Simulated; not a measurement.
Molecular dynamics of CH5F

Input file:

```yaml
crystal:
  periodic: [false, false, false]
  atoms:
    - { symbol: F, position_ang: [0.193781, -0.254677, -2.349692] }
    - { symbol: H, position_ang: [0.20153, -0.027769, -1.453127] }
    - { symbol: C, position_ang: [-0.080749, 0.056309, 0.75534] }
    - { symbol: H, position_ang: [0.595837, 0.743586, 0.223479] }
    - { symbol: H, position_ang: [0.46869, -0.387362, 1.596549] }
    - { symbol: H, position_ang: [-0.434526, -0.753105, 0.099907] }
    - { symbol: H, position_ang: [-0.944563, 0.623117, 1.127643] }
magnetization:
  spin_polarized: true
basis:
  gaussian: { orbitals: cc-pVDZ }
hamiltonian:
  xc: pbe0
md:
  timestep: 0.25
  n_steps: 500
  ensemble: nvt_nose_hoover
  temperature: 2000.0
  initial_velocities: maxwell_boltzmann
  seed: 664084
  nose_hoover: { tau: 300.0, chain_length: 3 }
  temperature_schedule:
    - { n_steps: 125, end_temperature: 2000.0 }
    - { n_steps: 375, end_temperature: 4000.0 }
```

Run as:

```bash
$ dft run input.yaml --threads 1 --pin off --max-ram 2048MiB --backend cpu --events-out ev --progress --plain --runs-dir out
```

It starts from a relaxed structure.

Output, in part (step lines, the closing report, with atoms numbered from 0):

```
md step     0: t =     0.00 fs  T =  2000.0 K (target 2000.0 K)  F+E_penalty+E_count = -3831.43778475 eV  E_kin = 1.292600 eV  conserved = -3830.14518476 eV  (22 SCF iters)
md step     1: t =     0.25 fs  T =  1976.1 K (target 2000.0 K)  F+E_penalty+E_count = -3831.42197609 eV  E_kin = 1.277173 eV  conserved = -3830.14480326 eV  (25 SCF iters)
md step     2: t =     0.50 fs  T =  1909.4 K (target 2000.0 K)  F+E_penalty+E_count = -3831.37842730 eV  E_kin = 1.234072 eV  conserved = -3830.14435562 eV  (25 SCF iters)
md step     3: t =     0.75 fs  T =  1809.2 K (target 2000.0 K)  F+E_penalty+E_count = -3831.31319606 eV  E_kin = 1.169297 eV  conserved = -3830.14389909 eV  (25 SCF iters)
md step     4: t =     1.00 fs  T =  1685.3 K (target 2000.0 K)  F+E_penalty+E_count = -3831.23270241 eV  E_kin = 1.089232 eV  conserved = -3830.14347067 eV  (25 SCF iters)
md step     5: t =     1.25 fs  T =  1547.3 K (target 2000.0 K)  F+E_penalty+E_count = -3831.14312490 eV  E_kin = 1.000034 eV  conserved = -3830.14309222 eV  (25 SCF iters)
md step     6: t =     1.50 fs  T =  1403.8 K (target 2000.0 K)  F+E_penalty+E_count = -3831.05002399 eV  E_kin = 0.907250 eV  conserved = -3830.14277507 eV  (26 SCF iters)
md step     7: t =     1.75 fs  T =  1262.0 K (target 2000.0 K)  F+E_penalty+E_count = -3830.95813046 eV  E_kin = 0.815610 eV  conserved = -3830.14252287 eV  (25 SCF iters)
[... lines left out ...]
md step   497: t =   124.25 fs  T =  1284.8 K (target 3981.3 K)  F+E_penalty+E_count = -3830.90784736 eV  E_kin = 0.830339 eV  conserved = -3830.14373221 eV  (24 SCF iters)
md step   498: t =   124.50 fs  T =  1355.1 K (target 3986.7 K)  F+E_penalty+E_count = -3830.95318858 eV  E_kin = 0.875818 eV  conserved = -3830.14392879 eV  (24 SCF iters)
md step   499: t =   124.75 fs  T =  1406.6 K (target 3992.0 K)  F+E_penalty+E_count = -3830.98613984 eV  E_kin = 0.909063 eV  conserved = -3830.14398545 eV  (24 SCF iters)
md step   500: t =   125.00 fs  T =  1435.9 K (target 3997.3 K)  F+E_penalty+E_count = -3831.00472983 eV  E_kin = 0.928053 eV  conserved = -3830.14394772 eV  (23 SCF iters)
Total energy: -3831.00474845 eV, -140.7868277574 hartree
Atom 0 at     0.529781    -0.370604    -2.504471 Å, force     1.363081     0.027204     0.287502 eV/Å
Atom 1 at    -0.356295    -0.366193    -2.664860 Å, force    -1.396207    -0.007081    -0.254871 eV/Å
Atom 2 at    -0.436604     0.201981     1.004513 Å, force    -1.264611    -0.361685    -0.205446 eV/Å
Atom 3 at     0.286446     0.716020     1.553771 Å, force     2.328001     1.331190     0.214726 eV/Å
Atom 4 at    -1.289566     0.693856     1.444696 Å, force    -1.314499    -0.630024     0.687006 eV/Å
Atom 5 at    -0.261790    -0.851487     1.252402 Å, force    -0.694297    -0.112827    -0.284069 eV/Å
Atom 6 at    -0.584364     0.455442    -0.043399 Å, force     0.978532    -0.246778    -0.444848 eV/Å
Dipole moment:    -0.351612     0.016976    -0.061814 e Å
```

The steps, from the saved trajectory:

| time (fs) | T (K) | potential energy less start (eV) | conserved less start (meV/atom) |
| --- | --- | --- | --- |
| 0.0 | 2000 | 0.000 | 0.00 |
| 4.0 | 657 | 0.871 | 0.45 |
| 8.0 | 1455 | 0.352 | 0.01 |
| 12.0 | 1846 | 0.101 | 0.11 |
| 16.0 | 774 | 0.796 | 0.42 |
| 20.0 | 918 | 0.703 | 0.34 |
| 24.0 | 1471 | 0.346 | 0.27 |
| 28.0 | 996 | 0.654 | 0.38 |
| 32.0 | 706 | 0.844 | 0.65 |
| 36.0 | 1164 | 0.547 | 0.33 |
| 40.0 | 1249 | 0.493 | 0.35 |
| 44.0 | 723 | 0.836 | 0.61 |
| 48.0 | 811 | 0.780 | 0.40 |
| 52.0 | 1581 | 0.281 | 0.24 |
| 56.0 | 1167 | 0.551 | 0.30 |
| 60.0 | 638 | 0.896 | 0.45 |
| 64.0 | 1843 | 0.116 | 0.09 |
| 68.0 | 1598 | 0.277 | 0.04 |
| 72.0 | 519 | 0.980 | 0.48 |
| 76.0 | 1716 | 0.206 | 0.04 |
| 80.0 | 1576 | 0.299 | 0.13 |
| 84.0 | 588 | 0.942 | 0.47 |
| 88.0 | 1300 | 0.484 | 0.20 |
| 92.0 | 1463 | 0.382 | 0.24 |
| 96.0 | 906 | 0.745 | 0.43 |
| 100.0 | 886 | 0.764 | 0.59 |
| 104.0 | 1148 | 0.596 | 0.34 |
| 108.0 | 1303 | 0.500 | 0.35 |
| 112.0 | 958 | 0.729 | 0.52 |
| 116.0 | 1000 | 0.705 | 0.40 |
| 120.0 | 1778 | 0.205 | 0.21 |
| 124.0 | 1202 | 0.583 | 0.26 |

All steps were run. The conserved energy stayed within 0.74 meV per atom of its start (net change 0.18 meV per atom), so the integration is sound. The schedule's set-point averaged 3333 K over the second half and the system 1226 K, so it lags behind the ramp. A run of 0.12 ps of so small a system gives no equilibrium averages.

The same pairs are bonded in the first frame and the last. Pairs count as bonded within 1.25 times the sum of covalent radii (0.12 Å more for H–H).

Last frame:

```xyz
7
Properties=species:S:1:pos:R:3
F 0.530 -0.371 -2.505
H -0.356 -0.366 -2.665
C -0.437 0.202 1.004
H 0.286 0.716 1.554
H -1.290 0.694 1.445
H -0.262 -0.852 1.252
H -0.584 0.455 -0.043
```

Time of the run: 10 min on 1 thread of Arm Neoverse V2, on a shared host, peak memory 0.11 GiB.
